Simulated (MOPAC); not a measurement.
MOPAC input (PM3):

```
PM3 1SCF UHF MS=0.5 GEO-OK AUX(PRECISION=9) THREADS=1
C2H4N

C    -0.04566875 1   -0.39730660 1    0.75842068 1
N    -0.06068296 1    0.82151507 1    0.08928388 1
C    -0.09709549 1   -0.43786549 1   -0.70192434 1
H     0.80979662 1    1.34633935 1    0.06235923 1
H    -1.03269690 1   -0.61561274 1   -1.21833865 1
H     0.71084104 1   -0.74816657 1    1.44822405 1
H     0.79342538 1   -0.72213289 1   -1.25620991 1
```

From the output:

```
                                                       MOPAC v23.2.5 Linux

          FINAL HEAT OF FORMATION =         72.46978 KCAL/MOL =     303.21357 KJ/MOL

          COSMO AREA              =         81.59 SQUARE ANGSTROMS
          COSMO VOLUME            =         63.90 CUBIC ANGSTROMS

          IONIZATION POTENTIAL    =          9.330990 EV
          ALPHA SOMO LUMO (EV)    =         -9.331  2.473
          BETA  SOMO LUMO (EV)    =        -10.449  0.305
          NO. OF ALPHA ELECTRONS  =          9
          NO. OF BETA  ELECTRONS  =          8
          MOLECULAR WEIGHT        =         42.0603         POINT GROUP:  C1

          MOLECULAR DIMENSIONS (Angstroms)

            Atom       Atom       Distance
            H     6    H     5     3.18874
            H     4    H     7     2.22836
            H     4    C     1     1.59202

          SCF CALCULATIONS        =          1

   ATOM   CHEMICAL          X               Y               Z
  NUMBER   SYMBOL      (ANGSTROMS)     (ANGSTROMS)     (ANGSTROMS)

     1       C         -0.04566875  *  -0.39730660  *   0.75842068  *
     2       N         -0.06068296  *   0.82151507  *   0.08928388  *
     3       C         -0.09709549  *  -0.43786549  *  -0.70192434  *
     4       H          0.80979662  *   1.34633935  *   0.06235923  *
     5       H         -1.03269690  *  -0.61561274  *  -1.21833865  *
     6       H          0.71084104  *  -0.74816657  *   1.44822405  *
     7       H          0.79342538  *  -0.72213289  *  -1.25620991  *

                             CARTESIAN COORDINATES

   1    C       -0.045668750    -0.397306600     0.758420680
   2    N       -0.060682960     0.821515070     0.089283880
   3    C       -0.097095490    -0.437865490    -0.701924340
   4    H        0.809796620     1.346339350     0.062359230
   5    H       -1.032696900    -0.615612740    -1.218338650
   6    H        0.710841040    -0.748166570     1.448224050
   7    H        0.793425380    -0.722132890    -1.256209910

           Empirical Formula: C2 H4 N  =     7 atoms

      MOLECULAR POINT GROUP   :   C1

          ALPHA EIGENVALUES
 -37.37529 -22.72148 -21.07308 -18.48797 -15.51552 -13.50184 -12.61725 -11.27262
  -9.33099   2.47255   2.51110   3.07309   3.19348   4.35945   4.52982   5.25711

           BETA EIGENVALUES
 -36.92216 -22.57741 -20.21558 -18.23478 -15.08356 -13.23395 -12.36795 -10.44861
   0.30487   2.64484   2.92136   3.40220   3.64905   4.41927   4.76786   5.79912

              NET ATOMIC CHARGES AND DIPOLE CONTRIBUTIONS

  ATOM NO.   TYPE          CHARGE      No. of ELECS.   s-Pop       p-Pop
    1          C          -0.189822        4.1898     1.30130     2.88853
    2          N          -0.014603        5.0146     1.52729     3.48731
    3          C          -0.148449        4.1484     1.16850     2.97994
    4          H           0.062602        0.9374     0.93740
    5          H           0.099929        0.9001     0.90007
    6          H           0.119142        0.8809     0.88086
    7          H           0.071199        0.9288     0.92880
 DIPOLE           X         Y         Z       TOTAL
 POINT-CHG.     0.541     0.051    -0.364     0.654
 HYBRID         1.532    -0.427    -0.182     1.601
 SUM            2.073    -0.376    -0.546     2.177

          ATOMIC ORBITAL ELECTRON POPULATIONS

     Atom    s        px        py        pz
    1  C   1.30130   0.98324   0.97594   0.92934
    2  N   1.52729   1.34432   1.04063   1.10236
    3  C   1.16850   1.02668   1.00647   0.94680
    4  H   0.93740
    5  H   0.90007
    6  H   0.88086
    7  H   0.92880

                    (SZ)    =    0.500000
                    (S**2)  =    0.762681

          ATOMIC ORBITAL SPIN POPULATIONS

    Atom   Total    s     px     py     pz
         Atomic
    1  C  0.9682  0.142  0.618  0.068  0.140
    2  N  0.0231  0.049  0.008 -0.015 -0.018
    3  C -0.0456 -0.007 -0.007  0.007 -0.039
    4  H  0.0420  0.042
    5  H  0.0103  0.010
    6  H -0.0097 -0.010
    7  H  0.0117  0.012

 **********************
 *                    *
 * JOB ENDED NORMALLY *
 *                    *
 **********************

 == MOPAC DONE ==
```

The geometry given is a B3LYP-D3(BJ)/def2-TZVP minimum.
